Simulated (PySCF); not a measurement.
**C2H3NO (SMILES C=CN=O): levels of theory compared**

Wanted: a comparison of 6 runs (BHLYP/def2-SVPD, CAM-B3LYP/def2-SVPD, M06-L/def2-SVPD, PBE0/def2-SVPD, revPBE/def2-SVPD, wB97M-V/def2-SVPD) of C2H3NO. The job is set up through a Python script.

The results are computed with PySCF 2.14.0.

### 1 The system as given

The species is C2H3NO (7 atoms), meant as a singlet with charge 0. SMILES: `C=CN=O`. The coordinates come from a GFN2-xTB relaxation. This is one conformer, not always the lowest.

Bond lengths: C1–C2 1.333 Å, C2–N3 1.394 Å, N3–O4 1.223 Å, C1–H5 1.076 Å, C1–H6 1.077 Å, C2–H7 1.089 Å. Angles: C1–C2–N3 117.8°, C2–N3–O4 116.8°, C1–C2–H7 123.3°, N3–C2–H7 119.0°, C2–C1–H5 122.2°, C2–C1–H6 120.0°, H5–C1–H6 117.8°.

### 2 A single-point energy at BHLYP/def2-SVPD (run 1)

run.py reads:

```python
from pyscf import gto, dft

mol = gto.M(
    atom='''
C    0.081500   0.995430  -0.388800
C   -0.094490  -0.113520   0.329820
N    0.130530  -1.337440  -0.299060
O   -0.034450  -2.342590   0.377050
H   -0.070210   1.977120   0.025920
H    0.388770   0.927080  -1.419090
H   -0.401660  -0.106080   1.374160
''',
    charge=0,
    verbose=4,
    basis='def2-svpd',
    max_memory=1860,
)

mf = dft.RKS(mol, xc='bhandhlyp')
mf.grids.level = 5
mf.conv_tol = 1e-10
mf.kernel()
if not mf.converged:
    mf = mf.newton().run(mf.mo_coeff, mf.mo_occ)

e_tot = mf.e_tot
print('Final energy', e_tot)
```

On the command line:

```sh
$ OMP_NUM_THREADS=1 python run.py
```

Log:

```text
PySCF version 2.14.0

[... 79 lines left out ...]
converged SCF energy = -207.607252306867
Final energy -207.6072523068668
```

It took 22 s on 1 thread of Arm Neoverse V1, shared host; peak memory 0.55 GiB.

### 3 The energy at CAM-B3LYP/def2-SVPD (run 2)

calc.py reads:

```python
from pyscf import gto, dft

system = gto.M(
    atom='''
C        0.081500       0.995430      -0.388800
C       -0.094490      -0.113520       0.329820
N        0.130530      -1.337440      -0.299060
O       -0.034450      -2.342590       0.377050
H       -0.070210       1.977120       0.025920
H        0.388770       0.927080      -1.419090
H       -0.401660      -0.106080       1.374160
''',
    charge=0,
    max_memory=1860,
    verbose=3,
    basis='def2-svpd',
)

myscf = dft.RKS(system, xc='cam-b3lyp')
myscf.conv_tol = 1e-10
myscf.grids.level = 5
myscf.kernel()
if not myscf.converged:
    myscf = myscf.newton().run(myscf.mo_coeff, myscf.mo_occ)

energy = myscf.e_tot
print('E(%s) = %.9f' % ('CAM-B3LYP', energy))
```

On the command line:

```sh
$ OMP_NUM_THREADS=1 python calc.py
```

Log:

```text
converged SCF energy = -207.64097201619
E(CAM-B3LYP) = -207.640972016
```

It took 30 s on 1 thread of Arm Neoverse V1, shared host; peak memory 0.55 GiB.

Runs 3 to 5 aren't shown in full; the table further down has their settings and results.

### 4 A single-point energy at wB97M-V/def2-SVPD (run 6)

run.py reads:

```python
from pyscf import gto, dft

mol = gto.M(
    atom='''
C      0.154013     1.881090    -0.734726
C     -0.178560    -0.214522     0.623269
N      0.246666    -2.527395    -0.565141
O     -0.065101    -4.426854     0.712521
H     -0.132678     3.736215     0.048982
H      0.734669     1.751927    -2.681691
H     -0.759027    -0.200462     2.596786
''',
    basis='def2-svpd',
    spin=0,
    charge=0,
    unit='bohr',
    max_memory=1860,
    verbose=3,
)

mf = dft.RKS(mol, xc='wb97m-v')
mf.grids.level = 5
mf.conv_tol = 1e-10
mf.nlcgrids.level = 1
mf.kernel()
if not mf.converged:
    mf = mf.newton().run(mf.mo_coeff, mf.mo_occ)

e_final = mf.e_tot
print('E = %.10f Eh' % e_final)
```

On the command line:

```sh
$ OMP_NUM_THREADS=1 python run.py
```

Log:

```text
converged SCF energy = -207.656859686173
E = -207.6568596862 Eh
```

Wall time 1.7 min (1 thread of Arm Neoverse V1, shared host); peak memory 0.6 GiB.

### 5 All runs side by side

| run | level | nlc grid | energy (Eh) | dipole moment (D) | HOMO energy (eV) | LUMO energy (eV) | wall time |
| --- | --- | --- | --- | --- | --- | --- | --- |
| 1 | BHLYP/def2-SVPD | – | -207.607252 | 3.66 | -8.48 | -1.86 | 22 s |
| 2 | CAM-B3LYP/def2-SVPD | – | -207.640972 | 3.60 | -8.30 | -1.92 | 30 s |
| 3 | M06-L/def2-SVPD | – | -207.703384 | 3.55 | -5.23 | -3.96 | 46 s |
| 4 | PBE0/def2-SVPD | – | -207.498037 | 3.58 | -6.72 | -3.09 | 21 s |
| 5 | revPBE/def2-SVPD | – | -207.689061 | 3.51 | -4.92 | -4.07 | 21 s |
| 6 | wB97M-V/def2-SVPD | 1 | -207.656860 | 3.49 | -9.30 | -0.82 | 1.7 min |

### 6 Outcome

| quantity | value |
| --- | --- |
| run 6: total energy | -207.65686 Eh |
| run 6: dipole moment | 3.49 D |
| run 6: HOMO energy | -9.30 eV |
| run 6: LUMO energy | -0.82 eV |
| run 6: HOMO–LUMO gap | 8.48 eV |

In words: The dipole moment (its size) runs from 3.49 D (wB97M-V/def2-SVPD) to 3.66 D (BHLYP/def2-SVPD). The HOMO–LUMO gap runs from 0.84 eV (revPBE/def2-SVPD) to 8.48 eV (wB97M-V/def2-SVPD). Totals of different functionals can't be ranked against each other. All runs together took 4 min, the longest 1.7 min.
